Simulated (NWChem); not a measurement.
**C3H4N (cyanoethyl): levels of theory compared**

Aim: a comparison of 5 runs (UHF/STO-3G, UHF/3-21G, UB3LYP/6-31G*, UMP2/pcseg-1) of C3H4N (cyanoethyl). 

The results are computed with NWChem 7.3.0.

### Step 1. The structure to begin with

C3H4N: 8 atoms, total charge 0, spin state doublet. SMILES: `C[CH]C#N`. The shape is that of a GFN2-xTB optimisation.

Bond lengths: C1–C2 1.478 Å, C2–C3 1.362 Å, C3–N4 1.162 Å, C1–H5 1.093 Å, C1–H6 1.094 Å, C1–H7 1.088 Å, C2–H8 1.080 Å. Angles: C1–C2–C3 122.7°, C2–C3–N4 179.5°, C1–C2–H8 119.0°, C3–C2–H8 118.3°, C2–C1–H5 110.2°, C2–C1–H6 110.1°, C2–C1–H7 111.4°, H5–C1–H6 106.5°, H5–C1–H7 109.3°, H6–C1–H7 109.1°.

### Step 2. Energy and forces at UHF/STO-3G (run 1)

Contents of nw.nw:

```
start nw
memory 2200 mb
charge 0

geometry units atomic noautosym nocenter noautoz
  C   -0.79115274   1.64205862  -0.06820022
  C    0.50478364  -0.66142304   0.83618491
  C    1.08697047  -2.63136804  -0.71507237
  N    1.58495110  -4.29922142  -2.05326302
  H    0.33005956   3.31673391   0.38527736
  H   -2.60281428   1.86657698   0.90151275
  H   -1.11896353   1.57102381  -2.09585745
  H    1.00616578  -0.80438082   2.80943693
end

basis spherical bse
  * library STO-3G
end

scf
  doublet
  uhf
  thresh 1e-08
  maxiter 80
  print medium
end

task scf gradient
```

On the command line:

```
$ nwchem nw.nw > nw.out
```

The program printed:

```text
[...]
  functions       =    24
[...]
  wavefunction    = UHF
[...]
         Total SCF energy =   -168.229276811735
      One electron energy =   -418.439445578582
      Two electron energy =    153.741115627989
 Nuclear repulsion energy =     96.469053138858
                       Sz =      0.5000
                 Sz(Sz+1) =      0.7500
                      S^2 =      1.0396
[...]
                         UHF ENERGY GRADIENTS
    atom               coordinates                        gradient
                 x          y          z           x          y          z
   1 C      -0.791153   1.642059  -0.068200    0.017739  -0.033011   0.004119
   2 C       0.504784  -0.661423   0.836185   -0.004659  -0.006498  -0.033167
   3 C       1.086970  -2.631368  -0.715072    0.009337  -0.032694  -0.027849
   4 N       1.584951  -4.299221  -2.053263   -0.021103   0.071087   0.056805
   5 H       0.330060   3.316734   0.385277    0.001717   0.002597   0.003649
   6 H      -2.602814   1.866577   0.901513   -0.002263   0.000595   0.004192
   7 H      -1.118964   1.571024  -2.095857    0.000139  -0.001696  -0.002387
   8 H       1.006166  -0.804381   2.809437   -0.000907  -0.000381  -0.005363
[...]
```

It took 2.5 s on 1 thread of Intel Xeon Platinum 8559C (Emerald Rapids), shared host; peak memory 0.094 GiB.

### Step 3. Energy and forces at UHF/3-21G (run 2)

Contents of c3h4n.nw:

```
start c3h4n
title "C3H4N"
memory 2200 mb

geometry units angstrom noautosym nocenter noautoz
  C    -0.418660    0.868940   -0.036090
  C     0.267120   -0.350010    0.442490
  C     0.575200   -1.392460   -0.378400
  N     0.838720   -2.275050   -1.086540
  H     0.174660    1.755140    0.203880
  H    -1.377350    0.987750    0.477060
  H    -0.592130    0.831350   -1.109080
  H     0.532440   -0.425660    1.486690
end

basis spherical bse
  * library 3-21G
end

scf
  doublet
  uhf
  thresh 1e-08
  maxiter 80
end

task scf gradient
```

On the command line:

```
$ nwchem c3h4n.nw > c3h4n.out
```

The program printed:

```text
[...]
  functions       =    44
[...]
  wavefunction    = UHF
[...]
         Total SCF energy =   -169.397757127612
      One electron energy =   -418.559671334089
      Two electron energy =    152.692854143838
 Nuclear repulsion energy =     96.469060062639
                       Sz =      0.5000
                 Sz(Sz+1) =      0.7500
                      S^2 =      0.9492
[...]
                         UHF ENERGY GRADIENTS
    atom               coordinates                        gradient
                 x          y          z           x          y          z
   1 C      -0.791153   1.642059  -0.068200    0.009784  -0.017883   0.003144
   2 C       0.504784  -0.661423   0.836185   -0.006303   0.005072  -0.017617
   3 C       1.086970  -2.631368  -0.715072   -0.000718  -0.000236  -0.001827
   4 N       1.584951  -4.299221  -2.053263   -0.003107   0.011357   0.009178
   5 H       0.330060   3.316734   0.385277    0.002614   0.003217   0.003370
   6 H      -2.602814   1.866577   0.901513   -0.003150   0.000324   0.004186
   7 H      -1.118963   1.571024  -2.095857    0.000065  -0.002310  -0.004856
   8 H       1.006166  -0.804381   2.809437    0.000816   0.000459   0.004421
[...]
```

Wall time 3.6 s (1 thread of Intel Xeon Platinum 8559C (Emerald Rapids), shared host); peak memory 0.097 GiB.

Run 3 isn't shown in full; the table further down has it.

### Step 4. Energy and forces at UB3LYP/6-31G(d) (Cartesian functions) (run 4)

Contents of nw.xyz:

```xyz
8
C3H4N
C     -0.418660     0.868940    -0.036090
C      0.267120    -0.350010     0.442490
C      0.575200    -1.392460    -0.378400
N      0.838720    -2.275050    -1.086540
H      0.174660     1.755140     0.203880
H     -1.377350     0.987750     0.477060
H     -0.592130     0.831350    -1.109080
H      0.532440    -0.425660     1.486690
```

Contents of nw.nw:

```
start nw
title "C3H4N"
memory stack 880 mb heap 220 mb global 1100 mb
geometry units angstrom noautosym nocenter noautoz
  load format xyz nw.xyz
end
basis
  * library 6-31G*
end
dft
  xc b3lyp
  mult 2
  grid xfine
  convergence energy 1e-08
  iterations 100
  mulliken
end
task dft gradient
```

On the command line:

```
$ nwchem nw.nw > nw.out
```

The program printed:

```text
[...]
          Wavefunction type:  spin polarized.
          No. of atoms     :     8
          No. of electrons :    29
[...]
          Charge           :     0
          Spin multiplicity:     2
[...]
          AO basis - number of functions:    68
[...]
              XC Information
              --------------
                         B3LYP Method XC Potential
                     Hartree-Fock (Exact) Exchange  0.200
                        Slater Exchange Functional  0.800 local
                    Becke 1988 Exchange Functional  0.720 non-local
              Lee-Yang-Parr Correlation Functional  0.810
                  VWN I RPA Correlation Functional  0.190 local
[...]
 d= 0,ls=0.0,diis     1   -171.3120255349 -2.68D+02  1.37D-02  2.02D-01     3.6
[...]
 d= 0,ls=0.0,diis    13   -171.4148216774 -4.28D-09  4.44D-07  3.46D-10    44.0
[...]
         Total DFT energy =     -171.414821677419
      One electron energy =     -420.601762097428
           Coulomb energy =      177.335165146009
    Exchange-Corr. energy =      -24.617284788638
 Nuclear repulsion energy =       96.469060062639
[...]
      Total Density - Mulliken Population Analysis
     ---------------------------------------------
    Atom       Charge   Shell Charges
 -----------   ------   -------------------------------------------------------
    1 C    6     6.48   1.99  0.68  2.15  0.64  0.99  0.03
    2 C    6     6.13   1.99  0.71  2.07  0.51  0.85  0.01
    3 C    6     5.66   1.99  0.74  2.03  0.32  0.59 -0.01
    4 N    7     7.46   1.99  0.85  2.26  1.11  1.27 -0.02
    5 H    1     0.82   0.52  0.30
    6 H    1     0.82   0.52  0.30
    7 H    1     0.82   0.53  0.29
    8 H    1     0.81   0.52  0.29
[...]
      <S2> =      0.7657 (Exact =     0.7500)
[...]
  wavefunction    = open shell
[...]
```

It took 50 s on 1 thread of Intel Xeon Platinum 8559C (Emerald Rapids), shared host; peak memory 0.13 GiB.

### Step 5. Energy and gradient at UMP2/pcseg-1 (run 5)

Contents of struct.nw:

```
start struct
title "C3H4N gradient"
memory stack 880 mb heap 220 mb global 1100 mb
geometry units bohr noautosym nocenter noautoz
  C   -0.79115274   1.64205862  -0.06820022
  C    0.50478364  -0.66142304   0.83618491
  C    1.08697047  -2.63136804  -0.71507237
  N    1.58495110  -4.29922142  -2.05326302
  H    0.33005956   3.31673391   0.38527736
  H   -2.60281428   1.86657698   0.90151275
  H   -1.11896353   1.57102381  -2.09585745
  H    1.00616578  -0.80438082   2.80943693
end
basis spherical bse
  * library pcseg-1
end
scf
  doublet
  uhf
  thresh 1e-08
  maxiter 80
  print low
end
mp2
  freeze core 4
  tight
end
task mp2 gradient
```

On the command line:

```
$ nwchem struct.nw > struct.out
```

The program printed:

```text
[...]
  functions       =    76
[...]
  wavefunction    = UHF
[...]
         Total SCF energy =   -170.298239364457
      One electron energy =   -419.821902649732
      Two electron energy =    153.054610146417
 Nuclear repulsion energy =     96.469053138858
                       Sz =      0.5000
                 Sz(Sz+1) =      0.7500
                      S^2 =      0.9068
[...]
          Total MP2 energy          -170.817039198866
[...]
                         mp2 ENERGY GRADIENTS
    atom               coordinates                        gradient
                 x          y          z           x          y          z
   1 C      -0.791153   1.642059  -0.068200    0.002387  -0.004028   0.000343
   2 C       0.504784  -0.661423   0.836185    0.007092  -0.026154  -0.023004
   3 C       1.086970  -2.631368  -0.715072   -0.016239   0.052135   0.039716
   4 N       1.584951  -4.299221  -2.053263    0.006660  -0.021255  -0.016755
   5 H       0.330060   3.316734   0.385277   -0.000988  -0.001488   0.000918
   6 H      -2.602814   1.866577   0.901513    0.001951  -0.000126   0.000328
   7 H      -1.118964   1.571024  -2.095857    0.000817  -0.001223   0.001871
   8 H       1.006166  -0.804381   2.809437   -0.001680   0.002139  -0.003416
[...]
```

It took 31 s on 1 thread of Intel Xeon Platinum 8559C (Emerald Rapids), shared host; peak memory 0.2 GiB.

### Step 6. The series

| run | level | iteration cap | module | energy (Eh) | dipole moment (D) | HOMO energy (eV) | LUMO energy (eV) | wall time |
| --- | --- | --- | --- | --- | --- | --- | --- | --- |
| 1 | UHF/STO-3G | 80 | scf | -168.229277 | 2.86 | -9.27 | 6.09 | 2.5 s |
| 2 | UHF/3-21G | 80 | scf | -169.397757 | 3.71 | -10.40 | 2.40 | 3.6 s |
| 3 | UB3LYP/6-31G* (spherical functions) | 100 | dft | -171.410602 | 3.86 | -6.41 | -2.97 | 46 s |
| 4 | UB3LYP/6-31G* (Cartesian functions) | 100 | dft | -171.414822 | 3.86 | -6.41 | -2.97 | 50 s |
| 5 | UMP2/pcseg-1 | 80 | mp2 | -170.817039 | 4.32 | – | – | 31 s |

### Step 7. Summary of results

| quantity | value |
| --- | --- |
| run 5: total energy | -170.81704 Eh |
| run 5: dipole moment (of the density that the program reports) | 4.32 D |
| run 5: correlation energy (4 core orbitals frozen) | -518.8 mEh |
| run 5: ⟨S²⟩ of the reference determinant | 0.907 |
| run 5: largest force on an atom | 3.472 eV/Å |

**Reading.** The dipole moment (its size) runs from 2.86 D (UHF/STO-3G) to 4.32 D (UMP2/pcseg-1). The two ends differ in method and basis. In run 1 the basis is minimal, so the values are rough. Spin contamination of the reference: run 1 ⟨S²⟩ = 1.04, run 2 ⟨S²⟩ = 0.95, run 5 ⟨S²⟩ = 0.91. All runs together took 2.2 min, the longest 50 s.
